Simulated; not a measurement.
Born–Oppenheimer molecular dynamics of C3H7FN2 (13 atoms, charge 0, multiplicity 1). It goes on from the last frame of an earlier run, with new velocities.

Level of theory: RKS PBE0/STO-3G.

- ensemble: NVE (velocity Verlet)
- time step: 0.5 fs
- steps asked: 306
- starting velocities drawn for: 1000 K
- seed: 814743

Frames 5 fs apart, positions in Å.

Velocities at 70.0 fs (Å/ps):

```
C 1.54 2.86 -4.75
N -3.48 -2.23 5.93
C 6.81 -3.41 -0.33
C -0.80 13.69 1.93
N 10.26 -4.13 4.29
F -2.72 -3.04 -7.78
H -22.11 -3.76 36.93
H -39.47 -12.96 1.03
H -15.40 28.47 26.65
H 5.78 -34.06 -5.47
H -9.08 9.16 -15.37
H -21.78 29.50 -10.91
H -30.91 -27.38 9.40
```

```xyz
13
Properties=species:S:1:pos:R:3 time_fs=70.0 energy_less_start_eV=0.499 T=652
C -0.152 -1.335 -1.536
N 0.382 -0.171 -1.124
C -0.114 0.199 0.275
C 1.033 0.261 1.306
N -0.840 1.548 0.085
F -1.139 -0.675 0.802
H -1.032 -1.657 -0.941
H -0.154 -1.716 -2.567
H 0.681 0.392 2.271
H 1.799 1.029 1.102
H 1.411 -0.741 1.206
H -0.313 2.077 -0.689
H -1.653 1.165 -0.417
13
Properties=species:S:1:pos:R:3 time_fs=75.0 energy_less_start_eV=0.543 T=621
C -0.174 -1.303 -1.539
N 0.372 -0.201 -1.107
C -0.103 0.192 0.279
C 1.025 0.312 1.315
N -0.800 1.523 0.102
F -1.143 -0.683 0.758
H -0.955 -1.721 -0.838
H -0.226 -1.733 -2.563
H 0.598 0.532 2.375
H 1.883 0.951 1.018
H 1.469 -0.719 1.232
H -0.421 2.106 -0.682
H -1.734 1.157 -0.338
13
Properties=species:S:1:pos:R:3 time_fs=80.0 energy_less_start_eV=0.045 T=969
C -0.238 -1.270 -1.519
N 0.386 -0.235 -1.112
C -0.128 0.196 0.287
C 1.035 0.324 1.325
N -0.789 1.496 0.123
F -1.130 -0.681 0.710
H -0.777 -1.923 -0.796
H -0.079 -1.633 -2.537
H 0.630 0.662 2.241
H 1.805 0.990 0.949
H 1.535 -0.625 1.490
H -0.359 2.011 -0.700
H -1.779 1.305 -0.194
13
Properties=species:S:1:pos:R:3 time_fs=85.0 energy_less_start_eV=0.724 T=493
C -0.300 -1.277 -1.503
N 0.409 -0.237 -1.114
C -0.150 0.182 0.298
C 1.052 0.321 1.321
N -0.790 1.500 0.143
F -1.114 -0.680 0.668
H -0.741 -2.068 -0.855
H 0.069 -1.558 -2.525
H 0.624 0.862 2.243
H 1.699 1.132 0.865
H 1.565 -0.585 1.744
H -0.262 1.859 -0.686
H -1.802 1.388 -0.090
13
Properties=species:S:1:pos:R:3 time_fs=90.0 energy_less_start_eV=0.524 T=633
C -0.303 -1.296 -1.513
N 0.405 -0.232 -1.104
C -0.138 0.157 0.315
C 1.053 0.351 1.337
N -0.775 1.530 0.167
F -1.114 -0.698 0.644
H -0.883 -2.079 -0.962
H 0.023 -1.612 -2.493
H 0.636 0.962 2.111
H 1.683 1.042 0.827
H 1.568 -0.494 1.756
H -0.306 1.838 -0.731
H -1.831 1.385 -0.107
13
Properties=species:S:1:pos:R:3 time_fs=95.0 energy_less_start_eV=0.380 T=735
C -0.255 -1.304 -1.534
N 0.367 -0.246 -1.089
C -0.106 0.145 0.325
C 1.032 0.400 1.343
N -0.755 1.569 0.184
F -1.131 -0.735 0.640
H -1.058 -1.895 -1.014
H -0.092 -1.722 -2.576
H 0.598 1.045 2.158
H 1.870 0.916 0.728
H 1.574 -0.521 1.694
H -0.432 1.919 -0.773
H -1.701 1.312 -0.136
13
Properties=species:S:1:pos:R:3 time_fs=100.0 energy_less_start_eV=0.835 T=417
C -0.215 -1.325 -1.568
N 0.341 -0.268 -1.081
C -0.099 0.152 0.315
C 1.040 0.436 1.332
N -0.737 1.603 0.192
F -1.147 -0.769 0.656
H -1.146 -1.596 -1.013
H -0.122 -1.688 -2.572
H 0.695 1.050 2.164
H 1.837 0.844 0.802
H 1.400 -0.513 1.694
H -0.414 1.986 -0.751
H -1.741 1.187 -0.111
13
Properties=species:S:1:pos:R:3 time_fs=105.0 energy_less_start_eV=0.693 T=517
C -0.224 -1.330 -1.582
N 0.367 -0.275 -1.084
C -0.136 0.174 0.295
C 1.044 0.424 1.320
N -0.746 1.601 0.191
F -1.149 -0.783 0.684
H -1.145 -1.585 -1.018
H 0.002 -1.638 -2.656
H 0.758 1.099 2.151
H 1.940 0.969 0.786
H 1.275 -0.565 1.804
H -0.326 1.961 -0.717
H -1.694 1.334 -0.042
13
Properties=species:S:1:pos:R:3 time_fs=110.0 energy_less_start_eV=0.429 T=703
C -0.253 -1.301 -1.591
N 0.423 -0.276 -1.098
C -0.194 0.195 0.284
C 1.055 0.393 1.308
N -0.754 1.580 0.190
F -1.134 -0.773 0.718
H -1.097 -1.872 -1.103
H 0.117 -1.610 -2.548
H 0.706 1.138 2.048
H 1.859 0.837 0.848
H 1.312 -0.514 1.823
H -0.283 1.921 -0.704
H -1.846 1.583 -0.106
13
Properties=species:S:1:pos:R:3 time_fs=115.0 energy_less_start_eV=0.904 T=370
C -0.265 -1.259 -1.591
N 0.455 -0.280 -1.105
C -0.231 0.186 0.290
C 1.021 0.358 1.299
N -0.784 1.572 0.173
F -1.110 -0.746 0.753
H -0.971 -2.032 -1.216
H 0.187 -1.697 -2.545
H 0.643 1.120 1.977
H 1.984 0.726 0.704
H 1.405 -0.561 1.831
H -0.271 1.939 -0.653
H -1.722 1.674 -0.133
13
Properties=species:S:1:pos:R:3 time_fs=120.0 energy_less_start_eV=0.475 T=671
C -0.232 -1.250 -1.625
N 0.445 -0.275 -1.092
C -0.213 0.167 0.298
C 1.001 0.324 1.270
N -0.797 1.575 0.155
F -1.096 -0.721 0.790
H -0.962 -1.951 -1.147
H 0.166 -1.685 -2.519
H 0.716 1.112 2.008
H 1.782 0.616 0.691
H 1.296 -0.568 1.785
H -0.178 2.046 -0.603
H -1.851 1.538 -0.225
13
Properties=species:S:1:pos:R:3 time_fs=125.0 energy_less_start_eV=0.489 T=661
C -0.184 -1.266 -1.652
N 0.411 -0.259 -1.069
C -0.165 0.168 0.295
C 0.968 0.298 1.254
N -0.820 1.577 0.136
F -1.101 -0.707 0.830
H -1.030 -1.708 -1.044
H 0.166 -1.647 -2.673
H 0.856 1.055 2.016
H 1.861 0.666 0.556
H 1.131 -0.698 1.761
H -0.231 2.078 -0.525
H -1.677 1.318 -0.355
```

Of the whole run (153 fs, mean temperature of the second half 609 K): The conserved energy stayed within 0.77 meV per atom of its start (net change 0.72 meV per atom), so the integration is sound. A run of 0.15 ps of so small a system gives no equilibrium averages. Limits of this set-up: minimal basis.

Time of the run: 14 min on 1 CPU thread of a shared host.
